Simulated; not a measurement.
Species: ClF, charge 0, singlet. ClF (SMILES ClF).
B3LYP-D3(BJ)/def2-TZVP minimum from the program:
```
F
Cl 1 1.6409
```
Charge 0, spin multiplicity 1.

Quantity: enthalpy of formation at 298 K (by atomisation, with harmonic B3LYP-D3(BJ) thermal terms and the atoms' measured values of the G2/97 table; no spin-orbit terms), in kcal/mol. Radicals and triplets start from unrestricted determinants; spin-orbit coupling is neglected. CBS(X,Y): correlation extrapolated as X^-3, Hartree-Fock from the larger set (Q,5: extrapolated as (X+1)exp(-9√X)). A bracket is a step between two methods taken in the basis named. Functionals run without relativity, which enters their misses. '+ core + X2C': CCSD(T) terms for core correlation (cc-pwCVTZ, 1s frozen past Ne) and scalar relativity (cc-pVTZ-DK).

Measured: -13.3 kcal/mol, -55.7 kJ/mol (Active Thermochemical Tables 1.112 (ions: stationary electron), as tabulated in the package chemicals); atomic spin-orbit terms, which the calculations lack, would raise the computed values.

**Question.** What does PBE/def2-TZVPD give here, and how do the other levels compare?

**Answer.** PBE gives -23.7 kcal/mol, 10.4 kcal/mol below it. Errors of the others: wB97M-V/def2-TZVPD -1.7; CCSD(T)/CBS(cc-pV(Q+d)Z,cc-pV(5+d)Z) + core + X2C -1.2; CCSD(T)/CBS(cc-pV(Q+d)Z,cc-pV(5+d)Z) + [CCSDT(Q) - CCSD(T)]/cc-pV(Q+d)Z + [CCSDTQ - CCSDT(Q)]/cc-pV(D+d)Z + core + X2C -1.4 kcal/mol. Nearer than PBE: wB97M-V/def2-TZVPD, CCSD(T)/CBS(cc-pV(Q+d)Z,cc-pV(5+d)Z) + core + X2C, CCSD(T)/CBS(cc-pV(Q+d)Z,cc-pV(5+d)Z) + [CCSDT(Q) - CCSD(T)]/cc-pV(Q+d)Z + [CCSDTQ - CCSDT(Q)]/cc-pV(D+d)Z + core + X2C.
